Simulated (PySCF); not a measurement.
**What different calculations give for the vinyl cation C2H3+ (SMILES [CH+]=C, singlet)**

| quantity | value | level | conditions |
|---|---|---|---|
| highest occupied level | -16.67 eV | B3LYP/def2-TZVPD, PySCF | [1] |
| highest occupied level | -19.87 eV | HF/def2-TZVPD, PySCF | [1] |
| highest occupied level | -15.61 eV | PBE/def2-TZVPD, PySCF | [1] |
| highest occupied level | -19.44 eV | ωB97X/def2-TZVPD, PySCF | [1] |
| mean static polarisability | 18.3 bohr³ | B3LYP/def2-TZVPD, PySCF | [1] |
| mean static polarisability | 18.0 bohr³ | HF/def2-TZVPD, PySCF | [1] |
| mean static polarisability | 18.4 bohr³ | PBE/def2-TZVPD, PySCF | [1] |
| mean static polarisability | 18.2 bohr³ | ωB97X/def2-TZVPD, PySCF | [1] |
| orbital gap | 5.34 eV | B3LYP/def2-TZVPD, PySCF | [1] |
| orbital gap | 13.53 eV | HF/def2-TZVPD, PySCF | [1] |
| orbital gap | 3.30 eV | PBE/def2-TZVPD, PySCF | [1] |
| orbital gap | 10.93 eV | ωB97X/def2-TZVPD, PySCF | [1] |

[1] gas phase, charge +1, open C2v structure (not the hydrogen-bridged one), geometry B3LYP-D3(BJ)/def2-TZVP.

Each value carries the errors of the level beside it; levels differ from row to row.
